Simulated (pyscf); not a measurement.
## Routes from H₂C=C(CH₃)–Cl

Candidate steps break at most two bonds and form at most two. Each was searched with GFN2-xTB (tblite) first. Optimised with ωB97X-D3(BJ)/def2-SVP in PySCF. Correlated levels are frozen-core, on RHF or UHF. ΔMP2 is the change of the MP2 total energy from the triple- to the quadruple-zeta basis. Energies: CCSD(T)/def2-TZVPP + ΔMP2(QZVPP), kcal/mol, from the reactant's lowest minimum found, singlet surface.

```tsv
products	type	ΔE‡	ΔE	ΔG‡ 298 K	ΔG‡ 900 K	ν‡ (cm⁻¹)
HC≡C–CH₃ + HCl	elimination	72.0	+30.4	66.0	63.6	1567i
H₂C=C=CH₂ + HCl	elimination	72.4	+31.7	66.4	64.3	1591i
```

Row 1: On the product side the descent ends in a complex, 4.5 kcal/mol under the separated species and 41.9 kcal/mol under the saddle at ωB97X-D3(BJ)/def2-TZVP. Row 2: On the reactant side the descent ends at the top of the methyl group's rotation (a C–H bond eclipses C–Cl), not in a second minimum, 2.5 kcal/mol over the lowest minimum found and 70.3 kcal/mol under the saddle at ωB97X-D3(BJ). 

Plain bond fissions and candidates not yet searched are not listed, and one of them may be faster. Each barrier is that of the saddle found; lower ones may exist. The CCSD(T) − MP2 part came from the unnamed code, without density fitting, on the same reference.
